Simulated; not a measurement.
Start from `CCCOC` and change one atom or group to get `CCCF`.

PBE0-D4/def2-TZVP geometries, multiplicity 1. Each molecule was computed in one conformer, which needn't be the lowest.

| property | `CCCOC` |
| --- | --- |
| HOMO energy (PBE0/def2-TZVPP) / eV | -7.35 |
| size of the dipole moment (ωB97M-V/def2-TZVPP) / D | 1.05 |
| HOMO–LUMO gap (PBE0/def2-TZVPP) / eV | 8.64 |
| HOMO energy (B3LYP/def2-TZVPP) / eV | -7.13 |
| HOMO–LUMO gap (ωB97M-V/def2-TZVPP) / eV | 12.49 |
| zero-point energy (PBE0-D4/def2-TZVP) / kJ/mol | 359.2 |

What does the change do to each property? (Estimate.)

Computed: 
```
                                          property  `CCCF`   shift
                HOMO energy (PBE0/def2-TZVPP) / eV   -9.26   -1.91
size of the dipole moment (ωB97M-V/def2-TZVPP) / D    1.81    0.76
              HOMO–LUMO gap (PBE0/def2-TZVPP) / eV   10.58    1.94
               HOMO energy (B3LYP/def2-TZVPP) / eV   -9.05   -1.92
           HOMO–LUMO gap (ωB97M-V/def2-TZVPP) / eV   14.40    1.91
    zero-point energy (PBE0-D4/def2-TZVP) / kJ/mol   254.0  -105.2
```

The zero-point energy changes by -105.2 kJ/mol with -12 modes. Dipoles are sizes alone; their direction can turn.

B3LYP here is the variant with VWN-RPA as its local correlation; programs differ in this.

Positive LUMOs are unbound, so they and the gaps depend on the basis.

Wall-clock times of runs on species here (11 to 15 atoms): PBE0-D4/def2-TZVPP single point (2 runs), 1.7 to 3.2 s each; B97M-V/def2-TZVPP single point (2 runs), 4 to 11 s each; PBE0-D4/def2-TZVP relaxation (2 runs), 10 to 23 s each; PBE0-D4/def2-TZVP vibrational analysis (2 runs), 71 s to 3.6 min each. They ran on 4 threads of Arm Neoverse V1 or Intel Xeon Platinum 8175M. The hosts were shared, and the program was a development build.
